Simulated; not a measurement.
Geometry (Å), basis def2-TZVPD:
```xyz
8

C      1.53628     0.57215     0.32255
C      0.05199     0.83817     0.12504
S     -0.85436    -0.66618    -0.25129
H     -1.61384    -0.85876     0.86583
H     -0.11398     1.50680    -0.72768
H      2.07101     1.53091     0.40205
H      1.72829     0.03199     1.26075
H      2.06868    -0.01404    -0.46583
```

Output of a run of the program:

```
WARN dft: RAYON_NUM_THREADS=4 ignored (pool sized by the plan → 4); use --threads N
Functional definition: PBE0
integrals: 0.07 GiB planned
918 factors; their error is unknown
mean field: 0.69 GiB planned
mean field evaluation 1: about -12981.2037 eV, gradient 3.5e1 eV
mean field evaluation 2: about -12953.9314 eV, gradient 7.9e1 eV
mean field evaluation 4: about -12984.1789 eV, gradient 7.3e0 eV
mean field evaluation 8: about -12984.3765 eV, gradient 1.8e-1 eV
mean field evaluation 16: about -12984.3923 eV, gradient 2.6e-4 eV
mean field -12984.39232555 eV, -477.1676168267 hartree, gradient 2.4e-5 eV, S^2 0.000000; 0 other end points of the search recorded, 0 dependent functions left out
the calculation of the forces begins
reference -12984.39236880 eV, -477.1676184160 hartree; 17, 17 occupied and 148, 148 virtual orbitals, 918 factors
Total energy: -12984.39236880 eV, -477.1676184160 hartree
Atom 0 at     1.536277     0.572148     0.322551 Å, force    -0.103407    -0.006233     0.009679 eV/Å
Atom 1 at     0.051989     0.838170     0.125038 Å, force     0.032348    -0.286555    -0.036726 eV/Å
Atom 2 at    -0.854360    -0.666176    -0.251290 Å, force     0.082806     0.256008     0.160580 eV/Å
Atom 3 at    -1.613838    -0.858762     0.865825 Å, force     0.074298     0.011663    -0.104062 eV/Å
Atom 4 at    -0.113978     1.506803    -0.727685 Å, force    -0.012736    -0.014853    -0.028072 eV/Å
Atom 5 at     2.071013     1.530913     0.402047 Å, force    -0.009901     0.002234     0.014602 eV/Å
Atom 6 at     1.728294     0.031990     1.260747 Å, force    -0.003305     0.020542     0.002106 eV/Å
Atom 7 at     2.068679    -0.014036    -0.465831 Å, force    -0.060104     0.017194    -0.018106 eV/Å
Dipole moment:     0.180028    -0.194447    -0.060926 e Å
```

Q: Write an input that produces this run.

A: This is not unique; one that fits is 
Input:
```yaml
crystal:
  periodic: [false, false, false]
  atoms:
    - {symbol: C, position_ang: [1.53627673, 0.57214827, 0.32255110]}
    - {symbol: C, position_ang: [0.05198928, 0.83817034, 0.12503813]}
    - {symbol: S, position_ang: [-0.85436042, -0.66617625, -0.25128999]}
    - {symbol: H, position_ang: [-1.61383760, -0.85876183, 0.86582543]}
    - {symbol: H, position_ang: [-0.11397751, 1.50680258, -0.72768466]}
    - {symbol: H, position_ang: [2.07101338, 1.53091325, 0.40204664]}
    - {symbol: H, position_ang: [1.72829395, 0.03199031, 1.26074749]}
    - {symbol: H, position_ang: [2.06867853, -0.01403613, -0.46583059]}
basis:
  gaussian:
    orbitals: def2-TZVPD
hamiltonian:
  xc: {name: PBE0}
total_charge: -1
output: {forces: true}
```
